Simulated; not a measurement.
Born–Oppenheimer molecular dynamics of C4H6 + H3N (14 atoms, charge 0, multiplicity 1). It goes on from the last frame of an earlier run, with new velocities.

Method: RKS B3LYP-D4/6-31G* in the program.

* ensemble: NVE (velocity Verlet)
* time step: 0.5 fs
* steps asked: 166
* starting velocities drawn for: 500 K
* seed: 133194

Frames 5 fs apart, positions in Å, forces in eV/Å.

Velocities at 10 fs (Å/ps):

```
N -3.76 -1.04 -3.01
H 19.86 18.65 -18.06
H 6.13 -34.69 -5.91
H 4.37 24.43 -22.30
C -2.30 -3.21 1.57
C -1.21 4.09 3.66
C 1.53 10.95 3.03
C -1.43 -5.92 0.29
H -21.60 -36.66 3.63
H 29.72 1.15 -15.90
H -10.27 -8.95 -30.36
H 46.39 -13.77 11.11
H 0.48 -6.03 11.61
H 17.85 -0.06 5.99
```

```xyz
14
Properties=species:S:1:pos:R:3:forces:R:3 time_fs=10 energy_less_start_eV=0.075 T=453
N 0.215 -0.268 -3.133 -0.19 1.93 1.43
H -0.580 -0.485 -2.591 -1.36 0.00 0.68
H -0.050 -0.178 -4.069 -0.13 -0.31 -1.82
H 0.851 -0.966 -2.912 1.71 -1.66 -0.34
C -0.317 -0.806 2.803 -1.27 0.82 1.12
C -0.398 0.231 1.987 0.99 0.96 -1.17
C 0.110 0.124 0.601 -1.26 0.53 1.50
C 0.531 1.119 -0.140 0.78 1.21 -0.49
H -0.306 -1.803 2.475 0.70 -1.39 -0.47
H -0.547 -0.624 3.835 -0.14 -0.29 0.65
H -0.652 1.232 2.395 0.39 -0.51 -0.40
H 0.199 -0.823 0.176 -0.01 -1.99 -0.38
H 0.551 2.111 0.279 -0.08 0.55 -0.14
H 0.977 0.948 -1.112 -0.13 0.17 -0.16
14
Properties=species:S:1:pos:R:3:forces:R:3 time_fs=15 energy_less_start_eV=0.306 T=306
N 0.202 -0.259 -3.151 0.34 -1.05 -1.08
H -0.668 -0.434 -2.564 1.70 -0.28 -1.02
H -0.029 -0.373 -4.182 -0.09 0.26 1.69
H 0.987 -0.980 -3.025 -1.91 1.06 0.40
C -0.339 -0.828 2.810 -0.86 -0.28 0.76
C -0.393 0.247 1.990 0.72 -1.27 -0.76
C 0.107 0.156 0.627 0.12 -4.32 -0.06
C 0.535 1.113 -0.146 0.84 2.52 -0.21
H -0.331 -1.924 2.493 0.60 1.74 0.18
H -0.440 -0.643 3.897 -0.32 -0.39 -0.59
H -0.683 1.241 2.277 0.17 0.42 0.75
H 0.386 -0.918 0.268 -0.93 1.57 0.65
H 0.537 2.121 0.291 -0.21 0.05 -0.61
H 1.044 0.963 -1.090 -0.17 -0.02 -0.11
14
Properties=species:S:1:pos:R:3:forces:R:3 time_fs=20 energy_less_start_eV=0.167 T=395
N 0.197 -0.254 -3.184 0.63 1.87 -1.09
H -0.576 -0.462 -2.629 -1.57 -0.52 1.50
H -0.058 -0.521 -4.102 -0.76 0.14 -1.57
H 0.896 -0.911 -3.027 1.73 -1.49 1.17
C -0.377 -0.842 2.829 -0.14 2.89 -0.13
C -0.375 0.244 1.982 -0.59 -0.14 1.91
C 0.105 0.126 0.653 0.99 2.91 -1.33
C 0.553 1.146 -0.154 -0.58 -1.19 1.19
H -0.210 -1.824 2.503 0.47 -1.31 -0.75
H -0.419 -0.731 3.904 -0.55 0.14 0.15
H -0.658 1.282 2.300 0.38 -1.00 0.18
H 0.413 -0.834 0.446 0.39 -2.46 -1.15
H 0.473 2.171 0.184 -0.25 0.26 -0.10
H 1.074 0.975 -1.092 -0.16 -0.08 0.04
14
Properties=species:S:1:pos:R:3:forces:R:3 time_fs=25 energy_less_start_eV=0.248 T=343
N 0.198 -0.241 -3.230 -1.04 -2.70 1.57
H -0.594 -0.552 -2.548 1.25 1.10 -1.32
H -0.183 -0.609 -4.152 0.94 0.26 1.19
H 0.931 -0.957 -2.861 -1.13 1.34 -1.42
C -0.414 -0.819 2.841 1.39 -1.86 -0.64
C -0.365 0.233 2.004 -0.10 -0.62 0.59
C 0.127 0.120 0.652 1.82 -0.35 -1.07
C 0.561 1.165 -0.142 -0.87 -1.18 0.57
H -0.029 -1.826 2.420 -0.89 1.45 0.80
H -0.523 -0.800 3.934 -0.37 0.27 -0.55
H -0.572 1.198 2.395 -0.35 1.03 0.20
H 0.429 -0.989 0.443 -0.56 2.09 -0.29
H 0.359 2.239 0.044 0.02 -0.79 0.28
H 1.065 0.969 -1.088 -0.12 -0.05 0.08
14
Properties=species:S:1:pos:R:3:forces:R:3 time_fs=30 energy_less_start_eV=0.192 T=380
N 0.189 -0.255 -3.259 -0.11 1.87 -0.46
H -0.510 -0.453 -2.608 -1.99 0.17 1.57
H -0.163 -0.666 -4.086 -0.21 -0.56 -1.47
H 0.879 -0.843 -2.917 2.33 -1.48 0.37
C -0.431 -0.819 2.843 -0.16 0.46 1.18
C -0.359 0.220 2.039 0.14 2.56 -0.88
C 0.178 0.121 0.636 -0.62 2.27 2.53
C 0.553 1.159 -0.120 -0.31 -0.66 -1.10
H 0.018 -1.662 2.451 0.41 -2.53 -0.47
H -0.706 -0.805 3.898 -0.03 0.12 -0.25
H -0.542 1.233 2.493 -0.17 -0.76 -0.93
H 0.367 -0.855 0.340 0.60 -1.91 -0.69
H 0.242 2.183 -0.025 0.10 0.43 0.75
H 1.031 0.953 -1.072 0.02 0.02 -0.16
14
Properties=species:S:1:pos:R:3:forces:R:3 time_fs=35 energy_less_start_eV=0.235 T=352
N 0.176 -0.264 -3.284 0.25 -1.34 0.22
H -0.613 -0.276 -2.540 1.96 -0.54 -1.56
H -0.132 -0.775 -4.154 -0.11 0.74 1.26
H 1.047 -0.839 -3.000 -2.08 1.12 0.12
C -0.439 -0.828 2.854 0.66 -1.42 -0.63
C -0.347 0.241 2.056 1.01 -1.40 -1.79
C 0.225 0.142 0.659 -0.54 -2.64 1.34
C 0.538 1.146 -0.119 -0.34 1.82 -1.39
H 0.032 -1.809 2.481 -1.15 1.31 0.78
H -0.922 -0.782 3.832 0.39 -0.14 -0.10
H -0.573 1.204 2.433 -0.57 1.12 0.12
H 0.382 -0.890 0.163 -0.04 1.29 1.52
H 0.168 2.167 0.061 0.68 -0.19 0.20
H 0.994 0.947 -1.085 -0.12 0.27 -0.09
14
Properties=species:S:1:pos:R:3:forces:R:3 time_fs=40 energy_less_start_eV=0.087 T=447
N 0.169 -0.281 -3.313 0.87 1.88 -2.48
H -0.490 -0.202 -2.632 -2.29 0.04 2.47
H -0.161 -0.789 -4.087 -0.76 -0.73 -1.13
H 0.974 -0.708 -3.007 2.18 -1.22 1.19
C -0.440 -0.850 2.855 -1.66 3.12 0.51
C -0.321 0.249 2.045 -0.15 -0.69 0.43
C 0.260 0.132 0.709 -0.05 2.01 -0.62
C 0.515 1.159 -0.138 -0.55 -0.40 1.17
H -0.136 -1.820 2.626 0.73 -1.49 -0.79
H -1.050 -0.783 3.775 0.62 0.11 -0.27
H -0.691 1.282 2.346 0.45 -1.45 -0.22
H 0.417 -0.800 0.254 0.39 -1.83 0.11
H 0.231 2.148 0.197 0.31 0.44 -0.29
H 0.934 0.999 -1.124 -0.09 0.20 -0.07
14
Properties=species:S:1:pos:R:3:forces:R:3 time_fs=45 energy_less_start_eV=0.188 T=382
N 0.170 -0.281 -3.359 -0.58 -0.07 2.32
H -0.534 -0.175 -2.530 1.45 -0.39 -2.06
H -0.283 -0.876 -4.096 0.96 0.26 1.23
H 1.041 -0.697 -2.885 -1.83 0.17 -1.43
C -0.461 -0.836 2.856 -0.42 -0.85 -0.58
C -0.294 0.236 2.038 0.08 -2.08 0.44
C 0.296 0.142 0.744 0.89 -1.18 -2.49
C 0.483 1.170 -0.140 0.12 -0.26 1.42
H -0.220 -1.935 2.658 0.21 1.81 -0.19
H -1.091 -0.753 3.724 -0.03 0.29 0.54
H -0.757 1.159 2.245 -0.39 1.25 0.80
H 0.517 -0.941 0.443 -0.15 1.55 0.11
H 0.370 2.190 0.265 -0.23 -0.33 -0.46
H 0.851 1.093 -1.166 -0.07 -0.19 0.35
14
Properties=species:S:1:pos:R:3:forces:R:3 time_fs=50 energy_less_start_eV=0.195 T=377
N 0.166 -0.276 -3.384 0.61 0.96 -2.19
H -0.451 -0.189 -2.657 -2.27 0.73 2.53
H -0.264 -0.971 -3.951 -0.36 -0.72 -1.01
H 0.919 -0.730 -2.963 2.01 -0.98 0.73
C -0.495 -0.825 2.851 -1.38 1.04 1.60
C -0.272 0.200 2.040 -1.30 2.51 0.20
C 0.346 0.142 0.740 -0.18 -0.26 0.22
C 0.453 1.175 -0.115 0.79 -0.03 0.13
H -0.223 -1.806 2.623 0.72 -1.63 -0.25
H -1.117 -0.670 3.768 0.66 -0.27 -0.78
H -0.827 1.156 2.278 1.01 -0.74 -0.03
H 0.612 -0.894 0.595 0.25 -0.28 -1.28
H 0.448 2.194 0.249 -0.82 0.21 0.26
H 0.759 1.144 -1.151 0.26 -0.53 -0.13
14
Properties=species:S:1:pos:R:3:forces:R:3 time_fs=55 energy_less_start_eV=0.198 T=375
N 0.162 -0.268 -3.417 -0.55 -2.55 1.67
H -0.551 -0.121 -2.589 1.86 -0.47 -1.72
H -0.257 -1.111 -3.914 0.00 1.42 0.24
H 0.985 -0.838 -2.998 -1.34 1.57 -0.15
C -0.544 -0.812 2.861 1.66 -1.95 -1.34
C -0.269 0.197 2.045 0.29 -0.06 -0.59
C 0.392 0.137 0.737 -0.41 -1.19 1.03
C 0.438 1.181 -0.087 0.81 0.63 -0.80
H -0.123 -1.827 2.578 -0.78 0.98 0.84
H -1.070 -0.625 3.760 -0.55 -0.31 0.89
H -0.732 1.101 2.330 -0.20 1.54 0.07
H 0.760 -0.884 0.487 -0.43 0.71 -0.35
H 0.345 2.214 0.267 -0.67 -0.35 -0.05
H 0.723 1.087 -1.137 0.29 0.01 0.27
14
Properties=species:S:1:pos:R:3:forces:R:3 time_fs=60 energy_less_start_eV=0.029 T=483
N 0.153 -0.289 -3.437 0.95 0.61 -2.26
H -0.426 -0.090 -2.702 -2.15 0.98 2.50
H -0.291 -1.045 -3.900 -0.65 -0.90 -0.92
H 0.928 -0.708 -3.009 1.83 -0.72 0.72
C -0.570 -0.823 2.858 -0.27 1.69 1.31
C -0.267 0.206 2.044 -0.14 0.53 0.60
C 0.428 0.120 0.750 -0.42 0.38 -0.60
C 0.438 1.194 -0.070 0.05 -0.62 0.49
H -0.140 -1.766 2.673 0.14 -1.39 -0.21
H -1.094 -0.658 3.850 0.57 -0.29 -1.38
H -0.608 1.239 2.360 0.37 -1.13 -0.64
H 0.840 -0.818 0.296 -0.57 0.48 0.97
H 0.095 2.175 0.276 -0.01 -0.23 -0.37
H 0.759 1.032 -1.088 0.30 0.60 -0.22
14
Properties=species:S:1:pos:R:3:forces:R:3 time_fs=65 energy_less_start_eV=0.258 T=336
N 0.150 -0.309 -3.466 -0.68 0.61 2.34
H -0.475 0.025 -2.630 1.24 -0.92 -2.09
H -0.388 -1.047 -3.984 1.08 0.47 1.03
H 1.035 -0.635 -2.968 -1.65 -0.20 -1.24
C -0.589 -0.817 2.865 1.77 -0.79 -1.26
C -0.264 0.216 2.050 0.88 -2.21 -0.31
C 0.452 0.116 0.759 -0.98 1.57 -0.30
C 0.440 1.199 -0.048 -0.39 -0.39 -0.27
H -0.189 -1.863 2.747 -0.52 1.11 -0.55
H -1.074 -0.730 3.788 -0.91 0.65 1.28
H -0.446 1.238 2.287 -0.70 0.70 0.45
H 0.842 -0.742 0.251 0.34 -1.07 0.72
H -0.162 2.079 0.209 0.58 0.02 -0.11
H 0.855 1.107 -1.058 -0.07 0.44 0.31
```

Of the whole run (83 fs, mean temperature of the second half 417 K): The conserved energy stayed within 0.45 meV per atom of its start (net change 0.21 meV per atom), so the integration is sound. A run of 0.083 ps of so small a system gives no equilibrium averages.

Run time: 7.9 min on 2 threads of Arm Neoverse N1, on a shared host, peak memory 0.16 GiB.
